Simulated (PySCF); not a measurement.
Isomers of C3H3NO, one conformer each; single-point electronic energies without zero-point terms and without any empirical dispersion term.

Level: wB97X-D/pcSseg-2 in PySCF, non-relativistic, each on one gas-phase PBE0-D3(BJ)/def2-TZVP geometry that isn't relaxed in the solvent. The solvent is an IEF-PCM continuum (van der Waals radii × 1.2). Specific hydrogen bonds and non-electrostatic terms are outside this model.

| isomer | relative energy, gas (kJ/mol) | dipole (D) |
| --- | --- | --- |
| `C=CN=C=O` | 0.0 | 2.14 |
| `c1ocnc1` | 1.6 | 1.61 |
| `O=C(C)C#N` | 24.9 | 3.58 |
| `c1cnoc1` | 100.1 | 3.02 |

Problem. How do the relative energies look in chloroform (ε = 4.711)?

Solution. 
```
     isomer  relative energy, solvent (kJ/mol)  E(solvent) − E(gas) (kJ/mol)  dipole in solvent (D)
 `C=CN=C=O`                                4.3                          -9.3                   2.55
  `c1ocnc1`                                0.0                         -15.3                   2.00
`O=C(C)C#N`                               18.1                         -20.5                   4.23
  `c1cnoc1`                               97.2                         -16.5                   3.72
```

`c1ocnc1` becomes the lowest. Conformers: `[CH2:1]=[CH:2][N:3]=[C:4]=[O:5]` with C1–C2–N3–C4 0°. `O=C(C)C#N` gains most from the continuum, and it has the largest gas-phase dipole. The gains span 11.2 kJ/mol, the gas-phase energies 100.1 kJ/mol.

Run times: 8 timed runs behind this (wB97X-D/pcSseg-2 NMR shielding; inputs of 8 atoms) took 11 to 36 s of wall time each (median 18 s), on one thread of various AMD EPYC and Arm Neoverse processors. The hosts were shared, so the times are rough.
